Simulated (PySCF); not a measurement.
An unknown shows these calculated signals:

1H NMR (400 MHz, computed): δ 8.18 (br s, 1H), 7.16 (m, 1H), 7.00 (m, 1H), 2.39 (s, 3H).

13C{1H} NMR (computed): δ 148.4 (C), 136.3 (CH), 118.9 (CH), 16.2 (CH3).

PySCF 2.14 calculation with GIAO B97-2/pcSseg-2 shieldings and structure optimised with PBE0-D3(BJ)/def2-TZVP; no solvent model, rapidly exchanging positions averaged, one computed conformer, non-relativistic Hamiltonian.

Scale: 1H and 13C vs TMS (reference shieldings calculated alike).

Task: Which of these does the molecule contain: a CH3CH2 unit, a CF3 group, a benzene ring, a heteroaromatic ring, an NH or NH2 group?

Result: 
- A CH3CH2 unit: no.
- A CF3 group: no.
- A benzene ring: no.
- A heteroaromatic ring: yes.
- An NH or NH2 group: yes (δH 8.18 (br s)).

The data belong to `Cc1ncc[nH]1`, C₄H₆N₂; they needn't prove each group on their own.

Carbon signals by region: 3 in the sp2 and nitrile region (100–160 ppm), 1 below 50 ppm.

Exchangeable OH/NH protons stand at their gas-phase positions; hydrogen bonding in a real sample shifts them, mostly to higher δ. Shifts are as computed. Against solution values, carbons near 30 ppm lie about +3 ppm off and those near 130 ppm about +7 ppm. Of 1211 compounds with measured shifts, 218 miss one by over three times the rms of a fit or turn the order of signals round; such compounds aren't used in these exercises. No couplings were computed; multiplicities are counted from neighbouring protons, with m where these are inequivalent, close in shift, in a saturated or five-membered ring or joined by F or P, and br s for small geminal =CH2 splittings.

Run time: the B97-2/pcSseg-2 NMR shielding run behind this (12 atoms in its input) took 35 s on one thread of AMD EPYC 7R43, with a peak memory of 1.1 GiB. The host was shared with other jobs, which can slow a run.
